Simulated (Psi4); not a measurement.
**UCAM-B3LYP/aug-cc-pVDZ run of C2H2F (SMILES C=[C]F)**

Aim: the vertical doublet–quartet gap of C2H2F at UCAM-B3LYP/aug-cc-pVDZ, from 2 runs. 

The calculation is run with Psi4 1.11.

1 further run of the same task is left out (set aside as unsound or not needed).

### 1 The structure to begin with

C2H2F: 5 atoms, total charge 0, spin state doublet. As SMILES, `C=[C]F`. The shape is that of a PBE0-D4/def2-TZVP optimisation.

Bond lengths: C1–C2 1.309 Å, C2–F3 1.302 Å, C1–H4 1.087 Å, C1–H5 1.080 Å. Angles: C1–C2–F3 130.3°, C2–C1–H4 120.7°, C2–C1–H5 119.9°, H4–C1–H5 119.4°.

### 2 Energy and forces at UCAM-B3LYP/aug-cc-pVDZ

c2h2f.xyz reads:

```xyz
5
C2H2F
C      0.488200    -0.200400     0.008400
C     -0.592700     0.393700     0.447100
F     -1.725600     0.629500    -0.148900
H      0.534700    -0.590400    -1.005400
H      1.345200    -0.306200     0.657500
```

run.py reads:

```python
import psi4

psi4.set_memory(1600000000)
psi4.set_num_threads(1)
psi4.set_output_file('c2h2f.out', False)

with open('c2h2f.xyz') as f:
    atoms = ''.join(f.readlines()[2:])
molecule = psi4.geometry('0 2\n' + atoms + 'symmetry c1\nno_reorient\nno_com')

psi4.set_options({
    'reference': 'uks',
    'puream': True,
    'e_convergence': 1e-09,
    'd_convergence': 1e-08,
    'scf_type': 'pk',
    'dft_radial_points': 99,
    'dft_spherical_points': 590,
    'maxiter': 200,
})

energy_value = psi4.gradient("cam-b3lyp/aug-cc-pVDZ", molecule=molecule)
print('gradient / Eh bohr^-1')
print(energy_value.np.round(6))
for k, v in sorted(psi4.core.scalar_variables().items()):
    print(f'{k:45s} {v:18.10f}')
```

Started as:

```sh
$ python run.py
```

c2h2f.out:

```text
[...]
  Running in c1 symmetry.
[...]
  Nuclear repulsion =   60.961139739115154
[...]
  Multiplicity = 2
[...]
  Nalpha       = 12
  Nbeta        = 11
[...]
    Number of basis functions: 87
[...]
   @UKS iter   1:  -176.91603897363953   -4.18547e-01   6.64686e-03 ADIIS/DIIS
[...]
   @UKS iter  14:  -177.09141985859551   -1.22213e-12   5.77490e-09 DIIS
[...]
   @S^2 Observed:                7.616733728E-01
[...]
    Orbital Energies [Eh]
    ---------------------
    Alpha Occupied:
       1A    -24.844112     2A    -10.380509     3A    -10.276616
       4A     -1.369519     5A     -0.873187     6A     -0.709208
       7A     -0.602131     8A     -0.583611     9A     -0.581165
      10A     -0.505047    11A     -0.348114    12A     -0.339848
    Alpha Virtual:
      13A      0.017984    14A      0.036637    15A      0.040356
      16A      0.048412    17A      0.082780    18A      0.088142
      19A      0.100383    20A      0.131435    21A      0.134911
      22A      0.144188    23A      0.174514    24A      0.190559
      25A      0.214492    26A      0.234025    27A      0.244518
[...]
  @UKS Final Energy:  -177.09141985859551
   => Energetics <=
    Nuclear Repulsion Energy =             60.9611397391151542
    One-Electron Energy =                -362.7363353517080213
    Two-Electron Energy =                 140.7644162867886450
    DFT Exchange-Correlation Energy =     -16.0806405327912714
    Empirical Dispersion Energy =           0.0000000000000000
    VV10 Nonlocal Energy =                  0.0000000000000000
    Total Energy =                       -177.0914198585955148
[...]
 Multipole Moments:
 ------------------------------------------------------------------------------------
     Multipole            Electronic (a.u.)      Nuclear  (a.u.)        Total (a.u.)
 ------------------------------------------------------------------------------------
 L = 1.  Multiply by 2.5417464519 to convert [e a0] to [Debye]
 Dipole X            :         27.3463230          -26.9805648            0.3657583
 Dipole Y            :        -11.3853843           11.2036193           -0.1817651
 Dipole Z            :         -2.0706714            1.9747638           -0.0959076
 Magnitude           :                                                    0.4195425
[...]
  -Total Gradient:
     Atom            X                  Y                   Z
    ------   -----------------  -----------------  -----------------
       1       -0.003283947759     0.001833189332     0.001420727611
       2       -0.004110258551    -0.001397203723    -0.008326542019
       3        0.010779878663    -0.002228447367     0.005721815666
       4       -0.000007409388     0.001362283725     0.003704141239
       5       -0.003383177822     0.000428101457    -0.002531169345
[...]
```

On the terminal:

```text
gradient / Eh bohr^-1
[[-3.284e-03  1.833e-03  1.421e-03]
 [-4.110e-03 -1.397e-03 -8.327e-03]
 [ 1.078e-02 -2.228e-03  5.722e-03]
 [-7.000e-06  1.362e-03  3.704e-03]
 [-3.383e-03  4.280e-04 -2.531e-03]]
CURRENT ENERGY                                   -177.0914198586
CURRENT REFERENCE ENERGY                         -177.0914198586
DD SOLVATION ENERGY                                 0.0000000000
DFT FUNCTIONAL TOTAL ENERGY                      -177.0914198586
DFT TOTAL ENERGY                                 -177.0914198586
DFT VV10 ENERGY                                     0.0000000000
DFT XC ENERGY                                     -16.0806405328
GRID ELECTRONS ALPHA                               12.0000001043
GRID ELECTRONS BETA                                11.0000000852
GRID ELECTRONS TOTAL                               23.0000001895
NUCLEAR REPULSION ENERGY                           60.9611397391
ONE-ELECTRON ENERGY                              -362.7363353517
PCM POLARIZATION ENERGY                             0.0000000000
PE ENERGY                                           0.0000000000
SCF ITERATION ENERGY                             -177.0914198586
SCF ITERATIONS                                     14.0000000000
SCF TOTAL ENERGY                                 -177.0914198586
TWO-ELECTRON ENERGY                               140.7644162868
XC GRID RADIAL POINTS                              99.0000000000
XC GRID SPHERICAL POINTS                          590.0000000000
XC GRID TOTAL POINTS                           283520.0000000000
```

It took 61 s on 1 thread of AMD EPYC 7R43 (Zen 3), shared host; peak memory 1.1 GiB.

### 3 The quartet, same level

job.dat reads:

```
memory 1600 MB

molecule {
  0 4
  C      0.488200    -0.200400     0.008400
  C     -0.592700     0.393700     0.447100
  F     -1.725600     0.629500    -0.148900
  H      0.534700    -0.590400    -1.005400
  H      1.345200    -0.306200     0.657500
  symmetry c1
  no_reorient
  no_com
}

set {
  basis                aug-cc-pVDZ
  reference            uks
  puream               true
  e_convergence        1e-09
  d_convergence        1e-08
  scf_type             pk
  dft_radial_points    99
  dft_spherical_points 590
  maxiter              200
}

e, wfn = gradient("cam-b3lyp", return_wfn=True)
```

Started as:

```sh
$ psi4 job.dat job.out -n 1
```

job.out:

```text
[...]
  Running in c1 symmetry.
[...]
  Nuclear repulsion =   60.961139739115154
[...]
  Multiplicity = 4
[...]
  Nalpha       = 13
  Nbeta        = 10
[...]
    Number of basis functions: 87
[...]
   @UKS iter   1:  -176.77367781228583   -2.76186e-01   5.80234e-03 DIIS/ADIIS
[...]
   @UKS iter  12:  -176.92510408090632   -1.27613e-11   6.95309e-09 DIIS
[...]
   @S^2 Observed:                3.755967982E+00
[...]
    Orbital Energies [Eh]
    ---------------------
    Alpha Occupied:
       1A    -24.842207     2A    -10.350376     3A    -10.298498
       4A     -1.366159     5A     -0.911610     6A     -0.713833
       7A     -0.604027     8A     -0.598669     9A     -0.598266
      10A     -0.518284    11A     -0.420992    12A     -0.340041
      13A     -0.173310
    Alpha Virtual:
      14A      0.016215    15A      0.035437    16A      0.049020
      17A      0.076864    18A      0.087500    19A      0.101133
      20A      0.113967    21A      0.131567    22A      0.140570
      23A      0.168000    24A      0.184615    25A      0.211865
[...]
  @UKS Final Energy:  -176.92510408090632
   => Energetics <=
    Nuclear Repulsion Energy =             60.9611397391151542
    One-Electron Energy =                -362.5042845058933381
    Two-Electron Energy =                 140.7457370325461454
    DFT Exchange-Correlation Energy =     -16.1276963466742771
    Empirical Dispersion Energy =           0.0000000000000000
    VV10 Nonlocal Energy =                  0.0000000000000000
    Total Energy =                       -176.9251040809063227
[...]
 Multipole Moments:
 ------------------------------------------------------------------------------------
     Multipole            Electronic (a.u.)      Nuclear  (a.u.)        Total (a.u.)
 ------------------------------------------------------------------------------------
 L = 1.  Multiply by 2.5417464519 to convert [e a0] to [Debye]
 Dipole X            :         27.4011723          -26.9805648            0.4206075
 Dipole Y            :        -11.4094431           11.2036193           -0.2058239
 Dipole Z            :         -2.0763118            1.9747638           -0.1015480
 Magnitude           :                                                    0.4791515
[...]
  -Total Gradient:
     Atom            X                  Y                   Z
    ------   -----------------  -----------------  -----------------
       1       -0.166120550730     0.096130033611     0.080577043891
       2        0.160245680745    -0.101276553745    -0.101036540615
       3        0.014066842620     0.001024506674     0.018171487944
       4       -0.003921789286     0.002302303140     0.002001220551
       5       -0.004275184091     0.001817651174     0.000275714503
[...]
```

It took 54 s on 1 thread of AMD EPYC 7R43 (Zen 3), shared host; peak memory 1.1 GiB.

### 4 Summary of results

Level: UCAM-B3LYP/aug-cc-pVDZ.

| quantity | value |
| --- | --- |
| doublet: total energy | -177.09142 Eh |
| doublet: dipole moment | 1.07 D |
| doublet: HOMO energy (highest over α and β) | -9.25 eV |
| doublet: LUMO energy (lowest over α and β) | -1.57 eV |
| doublet: ⟨S²⟩ | 0.762 |
| doublet: largest force on an atom | 0.638 eV/Å |
| quartet: total energy | -176.92510 Eh |
| quartet: dipole moment | 1.22 D |
| quartet: HOMO energy (highest over α and β) | -4.72 eV |
| quartet: LUMO energy (lowest over α and β) | -3.17 eV |
| quartet: ⟨S²⟩ | 3.756 |
| quartet: largest force on an atom | 11.046 eV/Å |
| vertical energy of the quartet above the doublet | 4.526 eV |

What this shows: At this shape the quartet lies 4.53 eV (104 kcal/mol) above the doublet. The largest force (doublet) is 0.64 eV/Å: the shape isn't a stationary point for this species at this level.
